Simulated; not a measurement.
# BClH2S: rigid scan of one bond angle

The task is a rigid scan of one bond angle, for BClH2S. SMILES: SBCl.

All numbers are computed with an electronic-structure code through its Python package. Level of theory: Hartree-Fock/6-31G*.

**1. The system**

Bond lengths: S1–B2 1.818 Å, B2–Cl3 1.832 Å, S1–H4 1.428 Å, B2–H5 1.181 Å. Angles: S1–B2–Cl3 118.3°, S1–B2–H5 121.1°, Cl3–B2–H5 120.6°, B2–S1–H4 91.5°.

No structure file is read: the coordinates are typed or built in the script.

**2. The code**

Input file bend_bclh2s.py:

```python
# -*- coding: utf-8 -*-
"""Energy of BClH2S against one bond angle."""

import dft as az
from ase import Atoms


def main():
    atoms = Atoms(["S", "B", "Cl", "H", "H"], positions=[
        (-1.3151, 0.4576, 0.1343),
        (0.423, -0.0374, 0.3359),
        (0.824, -1.8249, 0.3257),
        (-1.1597, 0.5611, -1.2816),
        (1.2777, 0.7698, 0.4443),
    ])

    # relax first, so that the scan starts from a minimum
    first = (
        az.Crystal.molecule_from_ase(atoms).calculation()
        .basis(gaussian="6-31G*")
        .functional("hf")
        .relax(force_tolerance=0.02, max_steps=80)
    )
    atoms.positions = first.run().report["positions_ang"]

    rows = []
    for angle in [90, 100, 110, 120, 135, 150, 165, 179]:
        bent = atoms.copy()
        bent.set_angle(1, 0, 3, angle, indices=[3])
        calculation = (
            az.Crystal.molecule_from_ase(bent).calculation()
            .basis(gaussian="6-31G*")
            .functional("hf")
        )
        rows.append((angle, calculation.run().report["free_energy_ev"]))
    floor = min(e for _, e in rows)
    for angle, e in rows:
        print(f"angle B1-S0-H3 = {angle:3d} deg   {1000 * (e - floor):9.1f} meV")


if __name__ == "__main__":
    main()
```

**3. Running it**

Started as:

```console
$ python bend_bclh2s.py
```

What it wrote:

```text
angle B1-S0-H3 =  90 deg        47.2 meV
angle B1-S0-H3 = 100 deg         0.0 meV
angle B1-S0-H3 = 110 deg       116.2 meV
angle B1-S0-H3 = 120 deg       375.0 meV
angle B1-S0-H3 = 135 deg       973.7 meV
angle B1-S0-H3 = 150 deg      1709.4 meV
angle B1-S0-H3 = 165 deg      2363.1 meV
angle B1-S0-H3 = 179 deg      2624.5 meV
```

Run time: 16 s. Hardware: 1 thread of Arm Neoverse V1, shared host; peak memory 0.19 GiB.

**4. The relaxation of run 0, step by step**

The steps of the relaxation:

```
step  E - E(step 1) (eV)  largest force component (eV/Å)
   1              0.0000                          2.2667
   2             -0.1818                          0.9551
   3             -0.2126                          0.5769
   4             -0.2543                          0.3479
   5             -0.3609                          1.3745
   6             -0.4653                          1.7126
   7             -0.7499                          0.8448
   8             -0.8345                          0.1989
   9             -0.8366                          0.0929
  10             -0.8376                          0.0375
  11             -0.8378                          0.0061
```

Step 1 is the start.

Before: Bond lengths: S1–B2 1.818 Å, B2–Cl3 1.832 Å, S1–H4 1.428 Å, B2–H5 1.181 Å. Angles: S1–B2–Cl3 118.3°, S1–B2–H5 121.1°, Cl3–B2–H5 120.6°, B2–S1–H4 91.5°.

After: Bond lengths: S1–B2 1.796 Å, B2–Cl3 1.758 Å, S1–H4 1.327 Å, B2–H5 1.179 Å. Angles: S1–B2–Cl3 119.3°, S1–B2–H5 121.8°, Cl3–B2–H5 118.9°, B2–S1–H4 97.7°.

Run 0 is this relaxation; the runs after it count from 1.

**5. Run by run**

The 8 runs, in the order started:

```
run  energy from run 2 (eV)  SCF cycles  CPU time (s)
  1                  0.0472          12          0.36
  2                  0.0000          12          0.37
  3                  0.1162          12          0.37
  4                  0.3750          12          0.37
  5                  0.9737          12          0.37
  6                  1.7094          13          0.38
  7                  2.3631          13          0.38
  8                  2.6245          12          0.38
```

**6. Outcome**

```
                   quantity                    value
              runs compared                        8
angle B1-S0-H3 (as printed)  179 deg      2624.5 meV
```

What this shows: All 8 runs converged, in 12 to 13 cycles. Run 0: After 10 moves the largest shift is 0.850 Å, of atom 4 (H). So large a move can change the bonding: the results belong to the relaxed structure. The scan is rigid, and the energies are electronic, in a modest basis. The zero is the lowest point of the grid, which needn't be the minimum.
